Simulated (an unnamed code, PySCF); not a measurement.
Wanted: the gas-phase enthalpy of formation of CC1=CC=CC1 [1-methylcyclopenta-1,3-diene] at 298 K. Reaction (SMILES): CC1=CC=CC1 [1-methylcyclopenta-1,3-diene] + 6 C (CH4) -> 2 C=C (C2H4) [ethene] + 4 CC (C2H6) [ethane]; bond separation energy.

Structures are relaxed separately at B3LYP-D3(BJ)/def2-TZVP in the unnamed code, one conformer each, not searched for the lowest. Correlated levels leave the core frozen unless marked. UHF or UKS for open shells. Spin-orbit coupling is left out. No relativistic terms. Basis-set limits of correlation are two-point, X^-3; Hartree-Fock from the larger set. [CCSD(T)-MP2]/basis is that difference in the basis named. Unstable Hartree-Fock reference: CC1=CC=CC1. Thermal terms are rigid-rotor harmonic-oscillator values from B3LYP-D3(BJ) frequencies (PySCF) at 298.15 K and 1 atm. 1 Eh = 627.5095 kcal/mol. PBE is always shown; the other two functionals were drawn at random. The atomisation route leaves out scalar relativity and anharmonic zero-point terms, the atoms' spin-orbit terms, and in the frozen-core level the core correlation. Atomic data: G2/97 table in ASE.

Tabulated enthalpies of formation of the partners: C (CH4) -17.8 kcal/mol, ATcT 1.112; C=C (C2H4) 12.6 kcal/mol, ATcT 1.112; CC (C2H6) -20.0 kcal/mol, ATcT 1.112.

| level | computed ΔH of the reaction (kcal/mol) | ΔHf by atomisation and measured atoms (kcal/mol) |
|---|---|---|
| PBE/def2-TZVPD (unnamed code) | 29.2 | -10.6 |
| r2SCAN-D4/def2-TZVPD (unnamed code + dftd4) | 30.9 | 19.3 |
| wB97M-V/def2-TZVPD (unnamed code) | 26.9 | 23.0 |
| RI-MP2/CBS(cc-pVTZ,cc-pVQZ)+[CCSD(T)-MP2]/cc-pVTZ (unnamed code) | 27.2 | 27.3 |

Problem. Derive ΔHf from the reaction at each level, and compare how far the levels part by the two routes.

Solution. 
The partners sum to 52.0 kcal/mol (products minus other reactants), so ΔHf = (52.0 - ΔH):
- PBE/def2-TZVPD: 22.8
- r2SCAN-D4/def2-TZVPD: 21.1
- wB97M-V/def2-TZVPD: 25.1
- RI-MP2/CBS(cc-pVTZ,cc-pVQZ)+[CCSD(T)-MP2]/cc-pVTZ: 24.8
All levels span 4.0 kcal/mol by the reaction and 37.9 by atomisation; without PBE they span 4.0 and 8.0. The target has no sound value in the tables used.
